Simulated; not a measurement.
CH5N, SMILES CN: the interaction energy of a dimer with the counterpoise correction, run with the DFT code, driven from Python.

`dimer.py`
```python
import dft

FIRST = [
    ('C', (-0.4779, -0.1386, -0.2854)),
    ('N', (0.7967, 0.3901, 0.1683)),
    ('H', (-0.9762, -0.8034, 0.4348)),
    ('H', (-0.3141, -0.693, -1.2086)),
    ('H', (-1.1434, 0.6968, -0.4989)),
    ('H', (1.4421, -0.3686, 0.3632)),
    ('H', (0.6728, 0.9167, 1.0265)),
]
SECOND = [
    ('C', (-3.1727, -0.1861, -2.3747)),
    ('N', (-2.771, -1.4516, -2.9643)),
    ('H', (-3.4892, -0.2546, -1.3241)),
    ('H', (-3.9987, 0.2205, -2.9568)),
    ('H', (-2.3343, 0.5064, -2.4363)),
    ('H', (-3.5395, -2.1137, -2.9314)),
    ('H', (-1.9977, -1.8517, -2.4436)),
]

def energy(atoms, ghosts=()):
    molecule = dft.Crystal.molecule()
    for symbol, xyz in atoms:
        molecule = molecule.atom(symbol, xyz)
    calc = (
        molecule.calculation()
        .basis(gaussian='def2-SVPD')
        .correlation('MP2')
    )
    deck = calc.input()
    if ghosts:
        deck = deck.set(dft.key.basis.gaussian.ghost_atoms, [{'symbol': s, 'position_ang': list(xyz)} for s, xyz in ghosts])
    return dft.Session.from_dict(deck).plan().execute().report['free_energy_ev']


def main() -> None:
    both = energy(FIRST + SECOND)
    alone = energy(FIRST) + energy(SECOND)
    ghosted = energy(FIRST, SECOND) + energy(SECOND, FIRST)
    print(f'dimer {both:.6f} eV')
    print(f'interaction, uncorrected   {96.485332 * (both - alone):8.3f} kJ/mol')
    print(f'interaction, counterpoise  {96.485332 * (both - ghosted):8.3f} kJ/mol')
    print(f'basis-set superposition    {96.485332 * (alone - ghosted):8.3f} kJ/mol')


if __name__ == '__main__':
    main()
```

How large is the interaction at this pose, and how much of it is basis-set superposition?

Uncorrected it is -5.984 kJ/mol, with the counterpoise correction 0.910 kJ/mol; the difference, 6.89 kJ/mol, is the superposition error. The sign changes with the correction, so this basis doesn't settle it.

The output:

```console
$ python dimer.py
dimer -5197.217364 eV
interaction, uncorrected     -5.984 kJ/mol
interaction, counterpoise     0.910 kJ/mol
basis-set superposition       6.894 kJ/mol
```

Caveats:
- Total energies depend on the basis set; only differences at equal settings carry meaning.
- The dimer is a generated trial pose of unrelaxed monomers, not a minimum, so the figure is no binding energy, and the basis set is small.
- The whole script took 7.8 s on 1 thread of Intel(R) Xeon(R) 6975P-C (Granite Rapids), on a shared host, peak memory 0.4 GiB.
